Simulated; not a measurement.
C–Ga–PH⁺, quintet: the ladder up to UCCSDT(Q)

Geometry: that of the C–Ga–PH, quartet, kept fixed.

```yaml
atoms:
  - { symbol: C, position_ang: [0.0000, -0.0272, 2.3773] }
  - { symbol: Ga, position_ang: [0.0000, 0.0257, 0.4588] }
  - { symbol: P, position_ang: [0.0000, -0.0909, -1.8919] }
  - { symbol: H, position_ang: [0.0000, 1.3373, -1.9278] }
```

Basis cc-pVDZ. Correlated methods freeze the noble-gas cores and the filled d shells of p-block atoms, which leaves 12 electrons in 44 orbitals. Prefix R: restricted or restricted open-shell reference; prefix U: unrestricted. No spin–orbit coupling is included, and no scalar relativity.

Full CI isn't at hand for all of this; UCCSDT(Q) serves as the reference, and is uncertain by about the last step of the cluster series. The frozen core follows each run's orbitals, which can shift R against U totals by a few meV for light atoms and by up to 0.1 eV past Ca.

```
UHF ⟨S²⟩                          : 6.026
T1 diagnostic (RCCSD)             : 0.0341
largest doubles amplitude (RCCSD) : 0.063
T1 diagnostic (UCCSD)             : 0.0292
```

```csv
level,E − E(RHF) (eV)
UHF,-0.1687
UMP2,-5.2117
UCCSD,-6.4004
UCCSD(T),-6.6209
```

Problem. Estimate how far UCCSDT(Q) in cc-pVDZ lies from UCCSD(T). The table doesn't fix it; the size of (T) and the diagnostics are the guide.

Solution. UCCSDT(Q) in cc-pVDZ lies 74 meV below UCCSD(T), which is 34 % of the (T) step (-220 meV). T1 is raised, and the rest is a large part of (T). The miss exceeds 1 kcal/mol.

The other levels:

| level | E − E(UCCSDT(Q)) (meV) | share of correlation (%) | wall time |
| --- | --- | --- | --- |
| UCCSDT | 17 | 99.75 | – |

The correlation energy at UCCSDT(Q), counted from RHF, is -6.695 eV. That run took 1.7 min on 1 thread of Intel Xeon, shared host.

Run but not shown, since their state or frozen core can't be matched to the reference's or they repeat it: RHF, RMP2, RCCSD, RCCSD(T), BCCD(T), RCCSDT, RCCSDT(Q).

Times hold each run's SCF and search for its determinant on a shared host, so for small cases they say little of a method's own cost; they ran on 1 thread of Intel Xeon.
